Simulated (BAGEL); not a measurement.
# RI-MP2/aug-cc-pVDZ (density fitting with qzvpp-jkfit) run of C2H5F (SMILES CCF)

What is the energy change on altering one bond length of C2H5F at RI-MP2/aug-cc-pVDZ (density fitting with qzvpp-jkfit)? 

The results are computed with BAGEL 1.2.2.

15 further runs of the same task are left out: 15 set aside as unsound or not needed.

## (1) The system as given

C2H5F has 8 atoms, charge 0, and is taken as a singlet. As SMILES, `CCF`. The coordinates come from a PBE0-D4/def2-TZVP relaxation.

Bond lengths: C1–C2 1.504 Å, C2–F3 1.386 Å, C1–H4 1.093 Å, C1–H5 1.092 Å, C1–H6 1.091 Å, C2–H7 1.094 Å, C2–H8 1.094 Å. Some angles: C1–C2–F3 110.1°, C1–C2–H7 111.6°, C1–C2–H8 111.6°, F3–C2–H7 107.4°, F3–C2–H8 107.4°, C2–C1–H4 109.9°, C2–C1–H5 110.8°, C2–C1–H6 110.8°, H7–C2–H8 108.6°, H4–C1–H5 108.4°.

## (2) A single-point energy at RI-MP2/aug-cc-pVDZ (density fitting with qzvpp-jkfit)

job.json reads:

```json
{ "bagel": [

{
  "title": "molecule",
  "basis": "aug-cc-pvdz.json",
  "df_basis": "qzvpp-jkfit",
  "angstrom": true,
  "geometry": [
    { "atom": "C", "xyz": [      -0.431700,       0.566900,      -0.264600 ] },
    { "atom": "C", "xyz": [       0.378400,      -0.599100,       0.230500 ] },
    { "atom": "F", "xyz": [       1.663300,      -0.186400,       0.546500 ] },
    { "atom": "H", "xyz": [      -1.443900,       0.237400,      -0.512600 ] },
    { "atom": "H", "xyz": [       0.018600,       0.998500,      -1.160400 ] },
    { "atom": "H", "xyz": [      -0.500300,       1.343000,       0.499800 ] },
    { "atom": "H", "xyz": [       0.464000,      -1.381500,      -0.529800 ] },
    { "atom": "H", "xyz": [      -0.056300,      -1.036000,       1.134800 ] }
  ]
},

{ "title": "hf" },

{ "title": "mp2", "ncore": 3 }

]}
```

The basis set aug-cc-pVDZ is read from a file made from the Basis Set Exchange's data (not shown).

On the command line:

```bash
$ BAGEL_NUM_THREADS=1 BAGEL job.json > job.out
```

Log:

```text
* using 1 threads per process

  ===============================================================
  ===============================================================

  *** Geometry ***

  { "atom" : "C", "xyz" : [     -0.815795,      1.071286,     -0.500022 ] },
  { "atom" : "C", "xyz" : [      0.715072,     -1.132135,      0.435582 ] },
  { "atom" : "F", "xyz" : [      3.143181,     -0.352245,      1.032735 ] },
  { "atom" : "H", "xyz" : [     -2.728576,      0.448621,     -0.968674 ] },
  { "atom" : "H", "xyz" : [      0.035149,      1.886892,     -2.192838 ] },
  { "atom" : "H", "xyz" : [     -0.945430,      2.537902,      0.944485 ] },
  { "atom" : "H", "xyz" : [      0.876833,     -2.610657,     -1.001177 ] },
  { "atom" : "H", "xyz" : [     -0.106392,     -1.957756,      2.144461 ] },

  Number of auxiliary basis functions:      317

  Since a DF basis is specified, we compute 2- and 3-index integrals:
    o Being stored without compression. Storage requirement is 0.033 GB

  Number of basis functions:      114
  Number of electrons      :       26

    * METHOD: MOLECULE                             0.13

  *** RHF ***

  === Nuclear Repulsion ===
    79.4159691191

      * DIIS with orbital gradients will be used.

  === RHF iteration (aug-cc-pvdz.json) ===
      0       -177.86354750          0.01802790           0.04
      1       -178.04781353          0.00994538           0.03
      2       -178.10134762          0.00172741           0.03
      3       -178.10316701          0.00084555           0.03
      4       -178.10361553          0.00011078           0.03
      5       -178.10362614          0.00002816           0.03
      6       -178.10362686          0.00000824           0.03
      7       -178.10362694          0.00000272           0.03
      8       -178.10362695          0.00000083           0.03
      9       -178.10362695          0.00000023           0.04
     10       -178.10362695          0.00000006           0.04
     11       -178.10362695          0.00000003           0.04
     12       -178.10362695          0.00000001           0.04
    * SCF iteration converged.

    * Permanent dipole moment:
           (    0.789593,     0.172081,     0.211089) a.u.

    * METHOD: HF                                   0.59

  *** RHF ***

  === Nuclear Repulsion ===
    79.4159691191

      * DIIS with orbital gradients will be used.

  === RHF iteration (aug-cc-pvdz.json) ===
      0       -178.10362695          0.00000000           0.04
    * SCF iteration converged.

    * Permanent dipole moment:
           (    0.789593,     0.172081,     0.211089) a.u.

  === DF-MP2 calculation ===

    * freezing 3 orbitals
    * 3-index integral transformation done
    * assembly done

      MP2 correlation energy:   -0.5051051125      0.04

      MP2 total energy:       -178.6087320598

    * METHOD: MP2                                  0.14

  ===============================================================
```

Wall time 1.2 s (1 thread of Intel Xeon 6975P-C (Granite Rapids), shared host); peak memory 0.097 GiB.

## (3) The distorted shape, same level

input.json reads:

```json
{ "bagel" : [

{
  "title" : "molecule",
  "basis" : "aug-cc-pvdz.json",
  "df_basis" : "qzvpp-jkfit",
  "angstrom" : true,
  "geometry" : [
    { "atom" : "C", "xyz" : [   -0.656833,    0.351117,    0.183265 ] },
    { "atom" : "C", "xyz" : [    0.153267,   -0.814883,    0.678365 ] },
    { "atom" : "F", "xyz" : [    1.438167,   -0.402183,    0.994365 ] },
    { "atom" : "H", "xyz" : [   -1.669033,    0.021617,   -0.064735 ] },
    { "atom" : "H", "xyz" : [    0.018600,    0.998500,   -1.160400 ] },
    { "atom" : "H", "xyz" : [   -0.725433,    1.127217,    0.947665 ] },
    { "atom" : "H", "xyz" : [    0.238867,   -1.597283,   -0.081935 ] },
    { "atom" : "H", "xyz" : [   -0.281433,   -1.251783,    1.582665 ] }
  ]
},
{
  "title" : "hf"
},
{
  "title" : "mp2",
  "ncore" : 3
}

]}
```

The basis set aug-cc-pVDZ is read from a file made from the Basis Set Exchange's data (not shown).

On the command line:

```bash
$ BAGEL_NUM_THREADS=1 BAGEL input.json > input.out
```

Log:

```text
* using 1 threads per process

  ===============================================================
  ===============================================================

  *** Geometry ***

  { "atom" : "C", "xyz" : [     -1.241234,      0.663515,      0.346321 ] },
  { "atom" : "C", "xyz" : [      0.289633,     -1.539906,      1.281924 ] },
  { "atom" : "F", "xyz" : [      2.717742,     -0.760016,      1.879078 ] },
  { "atom" : "H", "xyz" : [     -3.154015,      0.040850,     -0.122331 ] },
  { "atom" : "H", "xyz" : [      0.035149,      1.886892,     -2.192838 ] },
  { "atom" : "H", "xyz" : [     -1.370870,      2.130131,      1.790827 ] },
  { "atom" : "H", "xyz" : [      0.451393,     -3.018427,     -0.154835 ] },
  { "atom" : "H", "xyz" : [     -0.531831,     -2.365527,      2.990803 ] },

  Number of auxiliary basis functions:      317

  Since a DF basis is specified, we compute 2- and 3-index integrals:
    o Being stored without compression. Storage requirement is 0.033 GB

  Number of basis functions:      114
  Number of electrons      :       26

    * METHOD: MOLECULE                             0.10

  *** RHF ***

  === Nuclear Repulsion ===
    77.8494679285

      * DIIS with orbital gradients will be used.

  === RHF iteration (aug-cc-pvdz.json) ===
      0       -177.76168271          0.01811704           0.03
      1       -177.95252125          0.01097152           0.03
      2       -178.01791886          0.00177915           0.03
      3       -178.02025488          0.00073387           0.03
      4       -178.02060247          0.00015156           0.03
      5       -178.02062665          0.00003943           0.03
      6       -178.02062855          0.00001055           0.03
      7       -178.02062868          0.00000283           0.03
      8       -178.02062869          0.00000106           0.03
      9       -178.02062869          0.00000029           0.03
     10       -178.02062869          0.00000009           0.03
     11       -178.02062869          0.00000005           0.03
     12       -178.02062869          0.00000001           0.03
    * SCF iteration converged.

    * Permanent dipole moment:
           (    0.869764,     0.320163,    -0.035443) a.u.

    * METHOD: HF                                   0.53

  *** RHF ***

  === Nuclear Repulsion ===
    77.8494679285

      * DIIS with orbital gradients will be used.

  === RHF iteration (aug-cc-pvdz.json) ===
      0       -178.02062869          0.00000000           0.03
    * SCF iteration converged.

    * Permanent dipole moment:
           (    0.869763,     0.320163,    -0.035443) a.u.

  === DF-MP2 calculation ===

    * freezing 3 orbitals
    * 3-index integral transformation done
    * assembly done

      MP2 correlation energy:   -0.5125445205      0.03

      MP2 total energy:       -178.5331732111

    * METHOD: MP2                                  0.11

  ===============================================================
```

It took 1.1 s on 1 thread of Intel Xeon 6975P-C (Granite Rapids), shared host; peak memory 0.099 GiB.

## (4) Outcome

At RI-MP2/aug-cc-pVDZ (density fitting with qzvpp-jkfit), 3 core orbitals frozen:

```
                                                         quantity          value
                                        first shape: total energy  -178.60873 Eh
         first shape: correlation energy (3 core orbitals frozen)     -505.1 mEh
                                    distorted shape: total energy  -178.53317 Eh
     distorted shape: correlation energy (3 core orbitals frozen)     -512.5 mEh
energy change with the C1–H5 bond stretched from 1.092 to 1.637 Å       2.056 eV
```

What this shows: One bond (distorted shape) is far stretched, which a spin-restricted single reference describes badly; perturbation theory on it can break down and give far too much correlation. With the C1–H5 bond stretched from 1.092 to 1.637 Å the energy rises by 2.06 eV (47 kcal/mol). The first shape isn't relaxed at this level, so the change isn't measured from a minimum. A restricted reference can't describe the breaking bond well at this length.
